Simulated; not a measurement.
Input file:

```yaml
crystal:
  periodic: [false, false, false]
  atoms:
    - {symbol: Al, position_ang: [0.000000, 0.000000, 2.058500]}
    - {symbol: Ga, position_ang: [0.000000, 0.000000, -0.249900]}
    - {symbol: H, position_ang: [0.000000, 0.000000, -1.808600]}
basis:
  gaussian: {orbitals: def2-mTZVP}
magnetization: {spin_polarized: false, initial_magnetization: 3}
correlation: {active_space: {ras: {orbitals: [2, 3, 37], electrons: 7, max_holes: 2, max_particles: 2}, fixed_orbitals: true}}
```

```sh
$ dft run in.yaml --threads 1 --pin off --events-out ev --progress --plain --max-ram 2393MiB
```

The program prints:

```
558 factors; integrals over basis functions are off by at most 6.9e-4 eV
mean field evaluation 1: about -58930.0042 eV, gradient 7.3e0 eV
mean field evaluation 2: about -58930.0232 eV, gradient 7.4e0 eV
mean field evaluation 4: about -58930.8709 eV, gradient 2.0e0 eV
mean field evaluation 8: about -58930.9887 eV, gradient 5.8e-1 eV
mean field evaluation 16: about -58931.0154 eV, gradient 3.4e-6 eV
mean field -58931.01542675 eV, -2165.6748720561 hartree, gradient 3.4e-6 eV, S^2 3.750000; 2 other end points of the search recorded, 0 dependent functions left out
reference -58931.01542675 eV, -2165.6748720561 hartree; 24, 21 occupied and 37, 40 virtual orbitals, 558 factors
state -58933.63368312 eV, -2165.7710912029 hartree
Total energy: -58933.63368312 eV, -2165.7710912029 hartree
```

Natural occupations: 1.9629 1.9334 0.9983 0.9788 0.9788 0.0316 0.0277 0.0277 0.0117 0.0073 0.0072 0.0072 0.0047 0.0038 0.0038 0.0027 0.0027 0.0027 0.0011 0.0011 0.0010 0.0009 0.0009 0.0005.

Ran on 1 thread of Arm Neoverse V1, shared host: 3.1 s wall, 0.1 GiB peak host memory.
